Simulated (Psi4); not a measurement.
# AlHSCl (SMILES [SH][Al][Cl]) at UMN15/cc-pVQZ-DK (sfX2C, density fitting, sweep point 3)

What is the vertical electron affinity of AlHSCl at UMN15/cc-pVQZ-DK (sfX2C, density fitting, sweep point 3)? 

The results are computed with Psi4 1.11.

**1. The molecule**

AlHSCl has 4 atoms, charge 0, and is taken as a doublet. SMILES: `[SH][Al][Cl]`. The shape is that of a PBE0-D4/def2-TZVP optimisation.

Bond lengths: S1–Al2 2.193 Å, Al2–Cl3 2.107 Å, S1–H4 1.345 Å. Angles: S1–Al2–Cl3 115.5°, Al2–S1–H4 92.8°.

**2. A single-point energy at UMN15/cc-pVQZ-DK (sfX2C, density fitting, sweep point 3)**

File alclhs.inp:

```
memory 1600 mb

molecule system {
  0 2
  S      0.83110155     1.86119126    -1.40727905
  Al    -0.74474107    -0.99380697     1.15103218
  Cl     0.42745605    -4.73829928     0.47432126
  H     -0.40893673     3.75696451    -0.25624686
  units au
  symmetry c1
}

set {
  reference            uks
  puream               true
  scf_type             df
  dft_radial_points    99
  dft_spherical_points 590
  maxiter              150
  relativistic         x2c
}

result, w = energy("mn15/cc-pVQZ-DK", return_wfn=True)
```

Run with:

```console
psi4 -i alclhs.inp -o alclhs.out -n 1
```

alclhs.out:

```text
[...]
  Running in c1 symmetry.
[...]
  Nuclear repulsion =  156.154884438419941
[...]
  Multiplicity = 2
[...]
  Nalpha       = 24
  Nbeta        = 23
[...]
    Number of basis functions: 207
[...]
    WARNING: The X2C and Dirac Hamiltonians have substatially different eigenvalues!
             This is probably caused by the recontraction of the basis set.
[...]
   @DF-UKS iter   1: -1104.48755072767995   -3.29937e-01   2.49165e-03 ADIIS/DIIS
[...]
   @DF-UKS iter   8: -1104.60634035982935   -1.57718e-07   4.67002e-07 DIIS
[...]
   @S^2 Observed:                7.521031697E-01
[...]
    Orbital Energies [Eh]
    ---------------------
    Alpha Occupied:
       1A   -100.933291     2A    -88.283217     3A    -55.525556
       4A     -9.246876     5A     -7.781735     6A     -7.203893
       7A     -7.199703     8A     -7.198902     9A     -5.928454
      10A     -5.923343    11A     -5.919086    12A     -4.144686
      13A     -2.811700    14A     -2.809734    15A     -2.806248
      16A     -0.853417    17A     -0.770253    18A     -0.477127
      19A     -0.440540    20A     -0.386964    21A     -0.380811
      22A     -0.374639    23A     -0.320977    24A     -0.243489
    Alpha Virtual:
      25A     -0.050229    26A      0.021345    27A      0.027807
[...]
  @DF-UKS Final Energy: -1104.60634035982935
   => Energetics <=
    Nuclear Repulsion Energy =            156.1548844384199413
    One-Electron Energy =               -1838.2829108313969755
    Two-Electron Energy =                 619.4950089422937936
    DFT Exchange-Correlation Energy =     -41.9733229091461126
    Empirical Dispersion Energy =           0.0000000000000000
    VV10 Nonlocal Energy =                  0.0000000000000000
    Total Energy =                      -1104.6063403598295736
[...]
 Multipole Moments:
 ------------------------------------------------------------------------------------
     Multipole            Electronic (a.u.)      Nuclear  (a.u.)        Total (a.u.)
 ------------------------------------------------------------------------------------
 L = 1.  Multiply by 2.5417464519 to convert [e a0] to [Debye]
 Dipole X            :         -0.5808096            0.0701244           -0.5106853
 Dipole Y            :         -3.4648315            4.0397278            0.5748963
 Dipole Z            :          1.4456121           -0.9297210            0.5158911
 Magnitude           :                                                    0.9259853
[...]
```

It took 55 s on 1 thread of Intel Xeon Platinum 8488C (Sapphire Rapids), shared host; peak memory 1.3 GiB.

**3. The singlet anion, same level**

File job.inp:

```
memory 1600 MB

molecule {
  -1 1
  S      0.83110155     1.86119126    -1.40727905
  Al    -0.74474107    -0.99380697     1.15103218
  Cl     0.42745605    -4.73829928     0.47432126
  H     -0.40893673     3.75696451    -0.25624686
  units bohr
  symmetry c1
}

set basis cc-pVQZ-DK
set reference rks
set puream true
set scf_type df
set dft_radial_points 99
set dft_spherical_points 590
set relativistic x2c

energy('mn15')
```

Run with:

```console
psi4 -i job.inp -o job.out -n 1
```

job.out:

```text
[...]
  Running in c1 symmetry.
[...]
  Nuclear repulsion =  156.154884438419941
[...]
  Multiplicity = 1
[...]
  Nalpha       = 24
  Nbeta        = 24
[...]
    Number of basis functions: 207
[...]
    WARNING: The X2C and Dirac Hamiltonians have substatially different eigenvalues!
             This is probably caused by the recontraction of the basis set.
[...]
   @DF-RKS iter   1: -1104.48725689963021   -3.29643e-01   2.82830e-03 ADIIS/DIIS
[...]
   @DF-RKS iter   8: -1104.66638036868858   -1.85520e-07   4.22227e-07 DIIS
[...]
    Orbital Energies [Eh]
    ---------------------
    Doubly Occupied:
       1A   -100.744006     2A    -88.087579     3A    -55.277190
       4A     -9.059175     5A     -7.587798     6A     -7.014754
       7A     -7.012825     8A     -7.011503     9A     -5.735501
      10A     -5.726768    11A     -5.726424    12A     -3.898565
      13A     -2.564831    14A     -2.562736    15A     -2.560373
      16A     -0.668865    17A     -0.580907    18A     -0.288168
      19A     -0.252672    20A     -0.200947    21A     -0.199660
      22A     -0.186357    23A     -0.137560    24A     -0.010023
[...]
  @DF-RKS Final Energy: -1104.66638036868858
   => Energetics <=
    Nuclear Repulsion Energy =            156.1548844384199413
    One-Electron Energy =               -1847.7286545200668115
    Two-Electron Energy =                 629.0148122644611703
    DFT Exchange-Correlation Energy =     -42.1074225515028573
    Empirical Dispersion Energy =           0.0000000000000000
    VV10 Nonlocal Energy =                  0.0000000000000000
    Total Energy =                      -1104.6663803686885785
[...]
 Multipole Moments:
 ------------------------------------------------------------------------------------
     Multipole            Electronic (a.u.)      Nuclear  (a.u.)        Total (a.u.)
 ------------------------------------------------------------------------------------
 L = 1.  Multiply by 2.5417464519 to convert [e a0] to [Debye]
 Dipole X            :          0.5172893            0.0701244            0.5874137
 Dipole Y            :         -4.2764084            4.0397278           -0.2366806
 Dipole Z            :          0.2480073           -0.9297210           -0.6817138
 Magnitude           :                                                    0.9304871
[...]
```

Wall time 35 s (1 thread of Intel Xeon Platinum 8488C (Sapphire Rapids), shared host); peak memory 1.3 GiB.

**4. Summary of results**

Level: UMN15/cc-pVQZ-DK (sfX2C, density fitting, sweep point 3).

| quantity | value |
| --- | --- |
| doublet AlHSCl: total energy | -1104.60634 Eh |
| doublet AlHSCl: dipole moment | 2.35 D |
| doublet AlHSCl: HOMO energy (highest over α and β) | -6.63 eV |
| doublet AlHSCl: LUMO energy (lowest over α and β) | -2.72 eV |
| doublet AlHSCl: ⟨S²⟩ | 0.752 |
| singlet anion: total energy | -1104.66638 Eh |
| singlet anion: HOMO energy | -0.27 eV |
| singlet anion: LUMO energy | 4.02 eV |
| singlet anion: HOMO–LUMO gap (to an unbound level, set by the basis) | 4.29 eV |
| vertical electron affinity (to the singlet anion) | 1.634 eV |

What this shows: At fixed nuclei the extra electron is bound by 1.63 eV (38 kcal/mol).
